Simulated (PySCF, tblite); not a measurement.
# C2H3N3: protonation

Aim: compute the protonation of C2H3N3 (`c1nc[nH]n1`).

Programs: tblite 0.8.0 and PySCF 2.14.0, with routines of our own; each step states its level. All values are computed. Atoms count from 0.

### 1 The system as given

8 atoms, charge 0, multiplicity 1; geometry from: start built from the parent or by distance geometry.

### 2 Optimising the geometry with GFN2-xTB

What the job is given:

```
{"job": {"kind": "relax", "xc": "GFN2-xTB", "basis": "xTB"}, "charge": 0, "multiplicity": 1}
C      1.324500    -0.016000    -0.025600
N      0.527600     1.100800    -0.001400
C     -0.730400     0.684800     0.033600
N     -0.764400    -0.658900    -0.027300
N      0.493000    -1.102500    -0.026400
H      2.394600    -0.055500    -0.047200
H     -1.612800     1.347400     0.050500
H     -1.614100    -1.281300    -0.005300
```

The run is started by

```console
OMP_NUM_THREADS=1 python redox_run.py task.json out
```

This one command runs all jobs of the session in turn.

The program printed:

```text
step      E/eV     max force
  0    -395.90194    4.323
  1    -396.09685    1.727
  2    -396.17084    1.239
  3    -396.21952    0.292
  4    -396.22139    0.160
  5    -396.22204    0.102
  6    -396.22244    0.076
  7    -396.22291    0.062
  8    -396.22305    0.038
  9    -396.22315    0.029
 10    -396.22321    0.022
 11    -396.22324    0.015
 12    -396.22325    0.010
 13    -396.22326    0.007
```

Along the way:

| step | energy from step 0 (eV) | largest force (eV/Å) |
| --- | --- | --- |
| 0 | 0.0000 | 4.3229 |
| 1 | -0.1949 | 1.7271 |
| 2 | -0.2689 | 1.2387 |
| 3 | -0.3176 | 0.2919 |
| 4 | -0.3194 | 0.1602 |
| 5 | -0.3201 | 0.1017 |
| 6 | -0.3205 | 0.0760 |
| 7 | -0.3210 | 0.0622 |
| 8 | -0.3211 | 0.0385 |
| 9 | -0.3212 | 0.0291 |
| 10 | -0.3213 | 0.0217 |
| 11 | -0.3213 | 0.0150 |
| 12 | -0.3213 | 0.0099 |
| 13 | -0.3213 | 0.0071 |

Close pairs (by a distance rule), those that changed most:

| bond | before (Å) | after (Å) | change (Å) |
| --- | --- | --- | --- |
| C0–N4 | 1.368 | 1.310 | -0.058 |
| N3–H7 | 1.053 | 1.008 | -0.046 |
| C2–H6 | 1.104 | 1.070 | -0.033 |
| C0–N1 | 1.372 | 1.349 | -0.023 |
| N1–C2 | 1.325 | 1.308 | -0.017 |
| N3–N4 | 1.333 | 1.338 | +0.004 |
| C2–N3 | 1.346 | 1.347 | +0.002 |
| C0–H5 | 1.071 | 1.070 | -0.001 |

The final coordinates are the input of the step that follows.

### 3 Harmonic vibrations with GFN2-xTB

What the job is given:

```
{"job": {"kind": "ir", "xc": "GFN2-xTB", "basis": "xTB"}, "charge": 0, "multiplicity": 1}
C      1.241799    -0.034871    -0.027270
N      0.532355     1.112490     0.008460
C     -0.710271     0.703941     0.020119
N     -0.747125    -0.642392    -0.007459
N      0.503173    -1.117330    -0.037962
H      2.311161    -0.060762    -0.044492
H     -1.578504     1.329421     0.047439
H     -1.534473    -1.271671    -0.007965
```

The program printed:

```text
mode    cm-1     km/mol
  1     603.2     30.96
  2     651.7     24.03
  3     674.3     47.67
  4     818.4      4.67
  5     865.5      0.14
  6     927.7      8.15
  7     938.5     15.95
  8    1058.9     44.80
  9    1095.5      6.82
 10    1137.7      6.60
 11    1193.5     18.19
 12    1315.2     29.96
 13    1353.1      7.14
 14    1384.9     20.28
 15    1514.3    104.79
 16    3184.2      8.36
 17    3200.6      9.00
 18    3449.6     14.92
ZPE 151.728  H(298)-E 163.667  G(298)-E 83.067 kJ/mol  S 270.33 J/(mol K)
```

Which atoms move in the most intense modes:

| cm⁻¹ | km/mol | atoms |
| --- | --- | --- |
| 603 | 31.0 | N3 45 %, H7 19 %, C2 14 %, N4 14 % |
| 652 | 24.0 | H7 62 %, N1 14 %, C2 11 % |
| 674 | 47.7 | C0 29 %, N4 24 %, N1 21 %, H5 13 % |
| 1059 | 44.8 | H6 37 %, H5 29 %, N4 14 % |
| 1194 | 18.2 | N3 29 %, C0 16 %, N4 14 %, H6 13 % |
| 1315 | 30.0 | N1 30 %, C0 30 %, N4 19 % |
| 1385 | 20.3 | N4 27 %, C2 27 %, C0 20 %, N1 16 % |
| 1514 | 104.8 | C0 30 %, C2 26 %, N1 22 %, N4 16 % |

### 4 Relaxing the molecule at B3LYP-D3(BJ)/def2-SVP

The job, as its differences from that of step 3:

```diff
@@ -1,2 +1,2 @@
-{"job": {"kind": "ir", "xc": "GFN2-xTB", "basis": "xTB"}, "charge": 0, "multiplicity": 1}
+{"job": {"xc": "B3LYP", "basis": "def2-SVP", "d3": "d3bj", "grid": 1, "kind": "geom"}, "charge": 0, "multiplicity": 1}
 C      1.241799    -0.034871    -0.027270
```

The program printed:

```text
step   0  E = -242.08053780  max force = 0.025461
step   1  E = -242.08202230  max force = 0.003372
step   2  E = -242.08203436  max force = 0.000254
optimisation converged
```

It took 9.8 s on 1 thread of Arm Neoverse N1, shared host.

The steps of the relaxation:

| step | energy from step 0 (eV) | largest force component (eV/Å) |
| --- | --- | --- |
| 0 | 0.0000 | 1.3093 |
| 1 | -0.0404 | 0.1734 |
| 2 | -0.0407 | 0.0131 |

Distances of close pairs at the start and the end, largest changes first:

| bond | before (Å) | after (Å) | change (Å) |
| --- | --- | --- | --- |
| C0–H5 | 1.070 | 1.090 | +0.020 |
| C2–H6 | 1.070 | 1.090 | +0.020 |
| C0–N4 | 1.310 | 1.324 | +0.014 |
| C0–N1 | 1.349 | 1.363 | +0.014 |
| N1–C2 | 1.308 | 1.318 | +0.010 |
| N3–N4 | 1.338 | 1.347 | +0.009 |
| C2–N3 | 1.347 | 1.354 | +0.007 |
| N3–H7 | 1.008 | 1.014 | +0.006 |

The next job starts from the end point, and lists it.

| at the end point | value |
| --- | --- |
| point group (found at 0.08 Å tolerance) | Cs |
| rotational constants (GHz, main isotopes) | 10.262, 9.871, 5.031 |
| dipole moment (D) | 2.92 |

### 5 Harmonic vibrations (C₂H₃N₃): B3LYP-D3(BJ)/def2-SVP

What the job is given:

```
{"job": {"xc": "B3LYP", "basis": "def2-SVP", "d3": "d3bj", "grid": 2, "kind": "hessian"}, "charge": 0, "multiplicity": 1}
C      1.245908    -0.034545    -0.023731
N      0.536046     1.128543     0.013306
C     -0.714886     0.712541     0.020285
N     -0.742243    -0.641216    -0.011318
N      0.510256    -1.135654    -0.039698
H      2.334765    -0.072278    -0.039625
H     -1.611961     1.330999     0.046916
H     -1.538814    -1.268467    -0.015019
```

The program printed:

```text
coarse grid: 7224 points
cycle   1  E = -242.0062381545  dE =  9.313e-01  |g| = 4.087e-01  |ddm| = 3.246e+00
cycle   2  E = -241.9208389455  dE =  8.540e-02  |g| = 7.468e-01  |ddm| = 1.083e+00
cycle   3  E = -242.0474175364  dE = -1.266e-01  |g| = 7.510e-02  |ddm| = 6.681e-01
cycle   4  E = -242.0481814423  dE = -7.639e-04  |g| = 4.695e-02  |ddm| = 9.488e-02
cycle   5  E = -242.0486555952  dE = -4.742e-04  |g| = 1.315e-02  |ddm| = 4.531e-02
cycle   6  E = -242.0486888700  dE = -3.327e-05  |g| = 5.705e-03  |ddm| = 1.501e-02
cycle   7  E = -242.0486965986  dE = -7.729e-06  |g| = 1.105e-03  |ddm| = 5.972e-03
final grid: 71512 points
cycle   8  E = -242.0820237857  dE = -2.163e-05  |g| = 3.783e-03  |ddm| = 1.735e-02
cycle   9  E = -242.0820206035  dE =  3.182e-06  |g| = 5.482e-03  |ddm| = 7.575e-03
cycle  10  E = -242.0820271356  dE = -6.532e-06  |g| = 5.382e-04  |ddm| = 4.409e-03
cycle  11  E = -242.0820272030  dE = -6.737e-08  |g| = 1.547e-04  |ddm| = 6.252e-04
cycle  12  E = -242.0820272066  dE = -3.554e-09  |g| = 8.960e-05  |ddm| = 1.680e-04
cycle  13  E = -242.0820272083  dE = -1.723e-09  |g| = 1.939e-05  |ddm| = 8.304e-05
cycle  14  E = -242.0820272084  dE = -7.486e-11  |g| = 8.261e-06  |ddm| = 2.165e-05
converged SCF energy = -242.0820272084

mode    cm-1
  1     602.6
  2     688.9
  3     709.4
  4     855.2
  5     910.1
  6     967.0
  7    1000.1
  8    1095.9
  9    1145.0
 10    1198.6
 11    1276.1
 12    1340.0
 13    1409.8
 14    1469.3
 15    1566.8
 16    3247.0
 17    3253.4
 18    3641.9
ZPE 157.771  H(298)-E 169.473  G(298)-E 89.123 kJ/mol  S 269.50 J/(mol K)
```

Run time: 93 s. Hardware: 1 thread of Arm Neoverse N1, shared host; peak memory 1.3 GiB.

Zero-point energy 157.77 kJ/mol (xTB gave 151.73).

### 6 Single point (C2H3N3): B3LYP-D3(BJ)/def2-TZVP

Geometry: B3LYP-D3(BJ)/def2-SVP.

The job, as its differences from that of step 5:

```diff
@@ -1,2 +1,2 @@
-{"job": {"xc": "B3LYP", "basis": "def2-SVP", "d3": "d3bj", "grid": 2, "kind": "hessian"}, "charge": 0, "multiplicity": 1}
+{"job": {"kind": "sp", "xc": "B3LYP", "basis": "def2-TZVP", "d3": "d3bj", "grid": 2}, "charge": 0, "multiplicity": 1}
 C      1.245908    -0.034545    -0.023731
```

The program printed:

```text
coarse grid: 7224 points
cycle   1  E = -242.3214511122  dE =  9.475e-01  |g| = 4.118e-01  |ddm| = 2.306e+00
cycle   2  E = -242.2326843140  dE =  8.877e-02  |g| = 7.665e-01  |ddm| = 8.730e-01
cycle   3  E = -242.3619524900  dE = -1.293e-01  |g| = 8.506e-02  |ddm| = 5.600e-01
cycle   4  E = -242.3628622462  dE = -9.098e-04  |g| = 5.346e-02  |ddm| = 8.008e-02
cycle   5  E = -242.3634176532  dE = -5.554e-04  |g| = 1.675e-02  |ddm| = 3.937e-02
cycle   6  E = -242.3634711242  dE = -5.347e-05  |g| = 6.603e-03  |ddm| = 1.305e-02
cycle   7  E = -242.3634809044  dE = -9.780e-06  |g| = 1.405e-03  |ddm| = 4.832e-03
final grid: 71512 points
cycle   8  E = -242.3564348824  dE = -3.747e-05  |g| = 5.096e-03  |ddm| = 4.348e-02
cycle   9  E = -242.3564290710  dE =  5.811e-06  |g| = 7.340e-03  |ddm| = 8.524e-03
cycle  10  E = -242.3564400472  dE = -1.098e-05  |g| = 7.971e-04  |ddm| = 4.715e-03
cycle  11  E = -242.3564401717  dE = -1.245e-07  |g| = 2.781e-04  |ddm| = 6.976e-04
cycle  12  E = -242.3564401865  dE = -1.476e-08  |g| = 1.089e-04  |ddm| = 2.388e-04
cycle  13  E = -242.3564401886  dE = -2.094e-09  |g| = 4.291e-05  |ddm| = 8.062e-05
converged SCF energy = -242.3564401886
```

Run time: 8.4 s. Hardware: 1 thread of Arm Neoverse N1, shared host.

### 7 Relaxing the molecule with GFN2-xTB

This step treats C₂H₄N₃+, `c1n[nH]c[nH+]1`.

What the job is given:

```
{"job": {"kind": "relax", "xc": "GFN2-xTB", "basis": "xTB"}, "charge": 1, "multiplicity": 1}
C      1.262200    -0.040700    -0.029000
N      0.525300     1.137200    -0.009700
C     -0.697400     0.704900     0.023500
N     -0.744700    -0.626600    -0.031900
N      0.507000    -1.139500    -0.028400
H      2.323800    -0.074000    -0.048400
H     -1.611500     1.336800     0.035900
H     -1.527400    -1.259500    -0.010000
H      0.835300     1.452000     0.954600
```

The program printed:

```text
step      E/eV     max force
  0    -396.97427    4.438
  1    -397.27433    2.541
  2    -397.42228    1.797
  3    -397.64774    2.299
  4    -397.84974    2.801
  5    -398.04207    1.890
  6    -398.17095    0.844
  7    -398.24344    0.875
  8    -398.29123    0.918
  9    -398.31901    0.490
 10    -398.33666    0.494
 11    -398.36495    0.582
 12    -398.39911    0.673
 13    -398.41862    0.433
 14    -398.42522    0.230
 15    -398.42869    0.201
 16    -398.43115    0.135
 17    -398.43250    0.105
 18    -398.43313    0.062
 19    -398.43340    0.046
 20    -398.43360    0.048
 21    -398.43377    0.037
 22    -398.43386    0.030
 23    -398.43391    0.023
 24    -398.43394    0.013
 25    -398.43396    0.012
 26    -398.43397    0.010
 27    -398.43398    0.007
```

Along the way:

| step | energy from step 0 (eV) | largest force (eV/Å) |
| --- | --- | --- |
| 0 | 0.0000 | 4.4381 |
| 1 | -0.3001 | 2.5406 |
| 2 | -0.4480 | 1.7967 |
| 3 | -0.6735 | 2.2991 |
| 4 | -0.8755 | 2.8009 |
| 5 | -1.0678 | 1.8899 |
| 6 | -1.1967 | 0.8438 |
| 7 | -1.2692 | 0.8753 |
| 8 | -1.3170 | 0.9179 |
| 9 | -1.3447 | 0.4898 |
| 10 | -1.3624 | 0.4939 |
| 11 | -1.3907 | 0.5816 |
| 12 | -1.4248 | 0.6728 |
| 13 | -1.4443 | 0.4330 |
| 14 | -1.4510 | 0.2298 |
| 15 | -1.4544 | 0.2007 |
| 16 | -1.4569 | 0.1352 |
| 17 | -1.4582 | 0.1053 |
| 18 | -1.4589 | 0.0625 |
| 19 | -1.4591 | 0.0457 |
| 20 | -1.4593 | 0.0476 |
| 21 | -1.4595 | 0.0370 |
| 22 | -1.4596 | 0.0300 |
| 23 | -1.4596 | 0.0226 |
| 24 | -1.4597 | 0.0132 |
| 25 | -1.4597 | 0.0119 |
| 26 | -1.4597 | 0.0099 |
| 27 | -1.4597 | 0.0067 |

Close pairs (by a distance rule), those that changed most:

| bond | before (Å) | after (Å) | change (Å) |
| --- | --- | --- | --- |
| N1–H8 | 1.061 | 1.014 | -0.047 |
| C0–N4 | 1.333 | 1.294 | -0.039 |
| C2–H6 | 1.111 | 1.075 | -0.037 |
| N1–C2 | 1.297 | 1.334 | +0.037 |
| N3–N4 | 1.353 | 1.327 | -0.026 |
| C0–N1 | 1.390 | 1.365 | -0.024 |
| C0–H5 | 1.062 | 1.073 | +0.011 |
| C2–N3 | 1.333 | 1.323 | -0.010 |

The end geometry stands in the next job.

### 8 Infrared spectrum with GFN2-xTB

What the job is given:

```
{"job": {"kind": "ir", "xc": "GFN2-xTB", "basis": "xTB"}, "charge": 1, "multiplicity": 1}
C      1.270023    -0.128813     0.066436
N      0.533925     0.999972     0.286335
C     -0.746547     0.643663     0.173328
N     -0.751573    -0.650376    -0.103315
N      0.483956    -1.129071    -0.170187
H      2.341152    -0.186240     0.083733
H     -1.603460     1.282306     0.285197
H     -1.544478    -1.267042    -0.258756
H      0.889460     1.926308     0.493792
```

The program printed:

```text
mode    cm-1     km/mol
  1     610.7      1.12
  2     663.1     10.12
  3     752.0     13.92
  4     767.6    207.35
  5     821.4     26.11
  6     859.0      4.84
  7     903.3     12.49
  8     913.7      4.63
  9    1032.3     51.16
 10    1067.1     59.22
 11    1100.7      6.73
 12    1146.6      8.40
 13    1186.2      6.00
 14    1313.0     21.68
 15    1370.6     11.34
 16    1439.4     19.46
 17    1518.7     30.56
 18    3146.1     61.75
 19    3174.5     42.52
 20    3351.8    229.53
 21    3389.9    111.58
ZPE 182.597  H(298)-E 194.767  G(298)-E 113.675 kJ/mol  S 271.98 J/(mol K)
```

Which atoms move in the most intense modes:

| cm⁻¹ | km/mol | atoms |
| --- | --- | --- |
| 768 | 207.3 | H7 61 %, H8 26 % |
| 1032 | 51.2 | H5 38 %, H6 35 % |
| 1067 | 59.2 | H8 56 %, H7 19 % |
| 1519 | 30.6 | C0 43 %, N4 34 % |
| 3146 | 61.8 | H6 91 % |
| 3174 | 42.5 | H5 91 % |
| 3352 | 229.5 | H7 91 % |
| 3390 | 111.6 | H8 91 % |

### 9 Relaxing the molecule at B3LYP-D3(BJ)/def2-SVP

This step treats C2H4N3+, `c1n[nH]c[nH+]1`.

The job, as its differences from that of step 8:

```diff
@@ -1,2 +1,2 @@
-{"job": {"kind": "ir", "xc": "GFN2-xTB", "basis": "xTB"}, "charge": 1, "multiplicity": 1}
+{"job": {"xc": "B3LYP", "basis": "def2-SVP", "d3": "d3bj", "grid": 1, "kind": "geom"}, "charge": 1, "multiplicity": 1}
 C      1.270023    -0.128813     0.066436
```

The program printed:

```text
step   0  E = -242.43701081  max force = 0.025493
step   1  E = -242.43867517  max force = 0.002973
step   2  E = -242.43869483  max force = 0.000363
step   3  E = -242.43869517  max force = 0.000068
optimisation converged
```

It took 14 s on 1 thread of Arm Neoverse N1, shared host.

Relaxation path:

| step | energy from step 0 (eV) | largest force component (eV/Å) |
| --- | --- | --- |
| 0 | 0.0000 | 1.3109 |
| 1 | -0.0453 | 0.1529 |
| 2 | -0.0458 | 0.0187 |
| 3 | -0.0458 | 0.0035 |

Distances of close pairs at the start and the end, largest changes first:

| bond | before (Å) | after (Å) | change (Å) |
| --- | --- | --- | --- |
| N3–N4 | 1.327 | 1.349 | +0.023 |
| C0–H5 | 1.073 | 1.090 | +0.017 |
| C2–H6 | 1.075 | 1.090 | +0.015 |
| C0–N1 | 1.365 | 1.378 | +0.012 |
| C0–N4 | 1.294 | 1.304 | +0.010 |
| N1–H8 | 1.014 | 1.021 | +0.007 |
| N1–C2 | 1.334 | 1.340 | +0.006 |
| N3–H7 | 1.016 | 1.022 | +0.005 |

The next job starts from the end point, and lists it.

| at the end point | value |
| --- | --- |
| point group (found at 0.08 Å tolerance) | Cs |
| rotational constants (GHz, main isotopes) | 9.729, 9.537, 4.816 |

### 10 Harmonic vibrations (C2H4N3+, c1n[nH]c[nH+]1): B3LYP-D3(BJ)/def2-SVP

What the job is given:

```
{"job": {"xc": "B3LYP", "basis": "def2-SVP", "d3": "d3bj", "grid": 2, "kind": "hessian"}, "charge": 1, "multiplicity": 1}
C      1.280347    -0.140942     0.062396
N      0.533361     0.996606     0.276815
C     -0.756540     0.649565     0.172062
N     -0.750313    -0.649610    -0.095007
N      0.497362    -1.158673    -0.167288
H      2.369289    -0.174111     0.084239
H     -1.626299     1.297027     0.282792
H     -1.557538    -1.258853    -0.241380
H      0.885118     1.933243     0.479027
```

The program printed:

```text
coarse grid: 7840 points
cycle   1  E = -242.3779344291  dE =  1.268e+00  |g| = 3.269e-01  |ddm| = 3.311e+00
cycle   2  E = -242.3473645561  dE =  3.057e-02  |g| = 5.036e-01  |ddm| = 8.898e-01
cycle   3  E = -242.4050015839  dE = -5.764e-02  |g| = 8.598e-02  |ddm| = 5.153e-01
cycle   4  E = -242.4062584885  dE = -1.257e-03  |g| = 3.787e-02  |ddm| = 8.643e-02
cycle   5  E = -242.4065407733  dE = -2.823e-04  |g| = 1.448e-02  |ddm| = 3.904e-02
cycle   6  E = -242.4065870467  dE = -4.627e-05  |g| = 3.060e-03  |ddm| = 1.253e-02
cycle   7  E = -242.4065890582  dE = -2.011e-06  |g| = 8.532e-04  |ddm| = 2.998e-03
final grid: 76880 points
cycle   8  E = -242.4386868052  dE = -2.538e-05  |g| = 3.488e-03  |ddm| = 1.736e-02
cycle   9  E = -242.4386859082  dE =  8.970e-07  |g| = 4.199e-03  |ddm| = 6.593e-03
cycle  10  E = -242.4386896735  dE = -3.765e-06  |g| = 9.415e-04  |ddm| = 3.620e-03
cycle  11  E = -242.4386898687  dE = -1.953e-07  |g| = 2.892e-04  |ddm| = 9.517e-04
cycle  12  E = -242.4386898853  dE = -1.656e-08  |g| = 1.088e-04  |ddm| = 2.753e-04
cycle  13  E = -242.4386898877  dE = -2.411e-09  |g| = 1.766e-05  |ddm| = 8.055e-05
cycle  14  E = -242.4386898878  dE = -6.679e-11  |g| = 4.066e-06  |ddm| = 1.696e-05
converged SCF energy = -242.4386898878

mode    cm-1
  1     639.7
  2     683.7
  3     733.4
  4     767.1
  5     880.6
  6     907.3
  7     961.3
  8     982.2
  9    1072.3
 10    1109.8
 11    1183.3
 12    1202.0
 13    1294.1
 14    1432.0
 15    1455.8
 16    1561.9
 17    1614.4
 18    3274.0
 19    3279.4
 20    3565.6
 21    3579.1
ZPE 192.472  H(298)-E 204.376  G(298)-E 123.569 kJ/mol  S 271.03 J/(mol K)
```

Run time: 2 min. Hardware: 1 thread of Arm Neoverse N1, shared host; peak memory 1.4 GiB.

Zero-point energy 192.47 kJ/mol (xTB gave 182.60).

### 11 Single point (C2H4N3+, c1n[nH]c[nH+]1): B3LYP-D3(BJ)/def2-TZVP

Geometry: B3LYP-D3(BJ)/def2-SVP.

The job, as its differences from that of step 10:

```diff
@@ -1,2 +1,2 @@
-{"job": {"xc": "B3LYP", "basis": "def2-SVP", "d3": "d3bj", "grid": 2, "kind": "hessian"}, "charge": 1, "multiplicity": 1}
+{"job": {"kind": "sp", "xc": "B3LYP", "basis": "def2-TZVP", "d3": "d3bj", "grid": 2}, "charge": 1, "multiplicity": 1}
 C      1.280347    -0.140942     0.062396
```

The program printed:

```text
coarse grid: 7840 points
cycle   1  E = -242.6902992213  dE =  1.285e+00  |g| = 3.204e-01  |ddm| = 2.339e+00
cycle   2  E = -242.6617554400  dE =  2.854e-02  |g| = 4.972e-01  |ddm| = 6.681e-01
cycle   3  E = -242.7157076503  dE = -5.395e-02  |g| = 8.998e-02  |ddm| = 3.204e-01
cycle   4  E = -242.7169280495  dE = -1.220e-03  |g| = 4.136e-02  |ddm| = 6.507e-02
cycle   5  E = -242.7172350739  dE = -3.070e-04  |g| = 1.682e-02  |ddm| = 2.963e-02
cycle   6  E = -242.7172944009  dE = -5.933e-05  |g| = 4.024e-03  |ddm| = 1.008e-02
cycle   7  E = -242.7172978774  dE = -3.476e-06  |g| = 8.678e-04  |ddm| = 2.658e-03
final grid: 76880 points
cycle   8  E = -242.7089325646  dE = -4.301e-05  |g| = 4.430e-03  |ddm| = 4.613e-02
cycle   9  E = -242.7089312776  dE =  1.287e-06  |g| = 5.055e-03  |ddm| = 5.868e-03
cycle  10  E = -242.7089363502  dE = -5.073e-06  |g| = 1.179e-03  |ddm| = 3.172e-03
cycle  11  E = -242.7089366135  dE = -2.632e-07  |g| = 4.702e-04  |ddm| = 8.323e-04
cycle  12  E = -242.7089366582  dE = -4.473e-08  |g| = 1.349e-04  |ddm| = 2.824e-04
cycle  13  E = -242.7089366616  dE = -3.375e-09  |g| = 3.659e-05  |ddm| = 8.068e-05
converged SCF energy = -242.7089366616
```

Wall time 9.4 s (1 thread of Arm Neoverse N1, shared host).

(Continued in part 2 of 4.)
